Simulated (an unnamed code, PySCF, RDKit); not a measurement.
Dimer: C2H2 (SMILES C#C) (first 4 atoms) with C2H2 (SMILES C#C); geometry from B3LYP-D3(BJ)/def2-TZVP.
(charge 0, multiplicity 1):
```xyz
8

C      0.0274    -0.0638    -1.1616
C     -0.0176     0.0086     0.0329
H      0.0669    -0.1278    -2.2216
H     -0.0559     0.0714     1.0955
C     -0.3576     0.5095     3.8043
C      0.3464    -0.4551     3.7201
H     -0.9822     1.3662     3.8830
H      0.9710    -1.3121     3.6451
```

Monomers are frozen at their geometry in the pair; levels with a basis set take the counterpoise correction. Rows marked so take none.

Frozen-core correlation. CBS(a, b) extrapolates the correlation energy as X⁻³ and adds the Hartree–Fock energy of set b. Rows in 6-311+G**, 6-31G* carry no dispersion term and start afresh at each structure (6-31G* with six Cartesian d functions).

Programs: unnamed code (Gaussian basis) for Hartree–Fock, density functionals and correlated methods; PySCF for 6-311+G** rows, 6-31G* rows, the dispersion terms; RDKit for the force fields. Values without a source in brackets are computed.

```
level                                                     interaction energy (kcal/mol)
--------------------------------------------------------  -----------------------------
MMFF94                                                                             0.47
HF/aug-cc-pVDZ                                                                    -0.37
r2SCAN-D4/def2-TZVPPD                                                             -1.45
B3LYP/6-31G*                                                                      -0.99
B3LYP/6-311+G** (no counterpoise)                                                     ?
B3LYP-D4/def2-TZVPPD                                                              -1.52
BHLYP-D3(BJ)/def2-TZVPPD                                                              ?
B2PLYP-D3(BJ)/def2-TZVPPD                                                         -1.46
MP2/CBS(aug-cc-pVTZ, aug-cc-pVQZ) + ΔCCSD(T)/aug-cc-pVDZ                          -1.48
```

Q: Some entries are withheld; supply them.

A: 
- B3LYP/6-311+G** (no counterpoise), interaction energy (kcal/mol): -0.73
- BHLYP-D3(BJ)/def2-TZVPPD, interaction energy (kcal/mol): -1.72

The unnamed code is a first-principles code.
